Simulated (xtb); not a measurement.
C₂H₃O, charge -1, triplet, at a GFN2-xTB geometry of the parent state (a higher spin typed on purpose: for a closed-shell molecule this is an excited state); GFN2-xTB in xtb 6.7.1.

Input for xtb:
```
$ xtb mol.xyz --gfn 2 --chrg -1 --uhf 2 --json

# file mol.xyz
6

O      1.20222232     0.35798886     0.02041500
C     -0.02392463     0.67055660    -0.01272229
C     -0.96955705    -0.66523219    -0.00962122
H     -0.42231874    -1.62047315     0.01999328
H     -1.63707983    -0.62162665     0.85936536
H     -1.59748991    -0.65375760    -0.90861757
```

### Question
What does xtb print? Leave out banner, timings and long lists.

### Answer

```
   ID    Z sym.   atoms
    1    8 O      1
    2    6 C      2, 3
    3    1 H      4-6

           -------------------------------------------------
          |                Calculation Setup                |
           -------------------------------------------------

           -------------------------------------------------
          |                 G F N 2 - x T B                 |
           -------------------------------------------------

          ...................................................
          :                      SETUP                      :
          :.................................................:
          :  # basis functions                  15          :
          :  # atomic orbitals                  15          :
          :  # shells                            9          :
          :  # electrons                        18          :
          :  max. iterations                   250          :
          :  Hamiltonian                  GFN2-xTB          :
          :  restarted?                      false          :
          :  GBSA solvation                  false          :
          :  PC potential                    false          :
          :  electronic temp.          300.0000000     K    :
          :  accuracy                    1.0000000          :
          :  -> integral cutoff          0.2500000E+02      :
          :  -> integral neglect         0.1000000E-07      :
          :  -> SCF convergence          0.1000000E-05 Eh   :
          :  -> wf. convergence          0.1000000E-03 e    :
          :  Broyden damping             0.4000000          :
          :  net charge                         -1          :
          :  unpaired electrons                  2          :
          ...................................................

 iter      E             dE          RMSdq      gap      omega  full diag
   1     -9.8976560 -0.989766E+01  0.437E+00    7.31       0.0  T
   2     -9.9366967 -0.390407E-01  0.183E+00    6.46       1.0  T
   3     -9.9378265 -0.112984E-02  0.106E+00    6.60       1.0  T
   4     -9.9380296 -0.203034E-03  0.134E-01    6.54       1.0  T
   5     -9.9379861  0.435019E-04  0.104E-01    6.55       1.0  T
   6     -9.9380427 -0.566236E-04  0.391E-02    6.55       1.0  T
   7     -9.9380457 -0.306430E-05  0.107E-02    6.55       3.8  T
   8     -9.9380463 -0.502910E-06  0.162E-03    6.55      25.3  T
   9     -9.9380463  0.155280E-08  0.852E-04    6.55      47.9  T
  10     -9.9380463 -0.347406E-08  0.818E-05    6.55     498.8  T

   *** convergence criteria satisfied after 10 iterations ***

 transition dipole moment (au) for excitation:           9          10
     X       Y       Z
  -0.0056   0.0045   0.2482  total (au/Debye):    0.248   0.631
 dE (eV)             :    2.599
 oscillator strength :  0.55526E-02

         :::::::::::::::::::::::::::::::::::::::::::::::::::::
         ::                     SUMMARY                     ::
         :::::::::::::::::::::::::::::::::::::::::::::::::::::
         :: total energy              -9.860460483760 Eh    ::
         :: gradient norm              0.106004422724 Eh/a0 ::
         :: HOMO-LUMO gap              6.553315951368 eV    ::
         ::.................................................::
         :: SCC energy                -9.938046175333 Eh    ::
         :: -> isotropic ES            0.183712908883 Eh    ::
         :: -> anisotropic ES          0.005323092537 Eh    ::
         :: -> anisotropic XC          0.001124512531 Eh    ::
         :: -> dispersion             -0.002364249803 Eh    ::
         :: repulsion energy           0.077585691573 Eh    ::
         :: add. restraining           0.000000000000 Eh    ::
         :: total charge              -1.000000000000 e     ::
         :::::::::::::::::::::::::::::::::::::::::::::::::::::

           -------------------------------------------------
          |                Property Printout                |
           -------------------------------------------------

    * Orbital Energies and Occupations

         #    Occupation            Energy/Eh            Energy/eV
      -------------------------------------------------------------
         1        2.0000           -0.3805095             -10.3542
         2        2.0000           -0.3681235             -10.0171
         3        2.0000           -0.2733327              -7.4378
         4        2.0000           -0.2676795              -7.2839
         5        2.0000           -0.2635141              -7.1706
         6        2.0000           -0.2103731              -5.7245
         7        2.0000           -0.1761863              -4.7943
         8        2.0000           -0.1445723              -3.9340
         9        1.0000           -0.0279519              -0.7606
        10        1.0000            0.0675764               1.8388 (HOMO)
        11                          0.3084064               8.3922 (LUMO)
        12                          0.3705149              10.0822
        13                          0.4003918              10.8952
        14                          0.4048563              11.0167
        15                          0.7229104              19.6714
      -------------------------------------------------------------
                  HL-Gap            0.2408299 Eh            6.5533 eV
             Fermi-level            0.0508647 Eh            1.3841 eV

     #   Z          covCN         q      C6AA      α(0)
     1   8 O        0.856    -0.604    26.224     6.866
     2   6 C        1.810    -0.166    35.948     9.688
     3   6 C        3.725    -0.066    21.871     6.678
     4   1 H        0.923    -0.042     3.893     3.086
     5   1 H        0.924    -0.061     4.378     3.272
     6   1 H        0.924    -0.061     4.378     3.272

 Mol. C6AA /au·bohr⁶  :        478.722677
 Mol. C8AA /au·bohr⁸  :      10300.319871
 Mol. α(0) /au        :         32.861544

Wiberg/Mayer (AO) data.
largest (>0.10) Wiberg bond orders for each atom

 ---------------------------------------------------------------------------
     #   Z sym  total        # sym  WBO       # sym  WBO       # sym  WBO
 ---------------------------------------------------------------------------
     1   8 O    1.828 --     2 C    1.763
     2   6 C    2.718 --     1 O    1.763     3 C    0.927
     3   6 C    3.925 --     4 H    0.984     5 H    0.982     6 H    0.982
                             2 C    0.927
     4   1 H    0.998 --     3 C    0.984
     5   1 H    0.996 --     3 C    0.982
     6   1 H    0.996 --     3 C    0.982
 ---------------------------------------------------------------------------

Topologies differ in total number of bonds
Writing topology from bond orders to xtbtopo.mol

molecular dipole:
                 x           y           z       tot (Debye)
 q only:       -0.837      -0.261      -0.014
   full:       -1.021      -0.620      -0.012       3.037
molecular quadrupole (traceless):
                xx          xy          yy          xz          yz          zz
 q only:       -3.732      -2.435       1.212      -0.096      -0.031       2.520
  q+dip:       -4.179      -1.859       1.522      -0.119      -0.021       2.657
   full:       -4.052      -1.850       1.435      -0.116      -0.020       2.617

           -------------------------------------------------
          | TOTAL ENERGY               -9.860460483760 Eh   |
          | GRADIENT NORM               0.106004422724 Eh/α |
          | HOMO-LUMO GAP               6.553315951368 eV   |
           -------------------------------------------------

normal termination of xtb
```
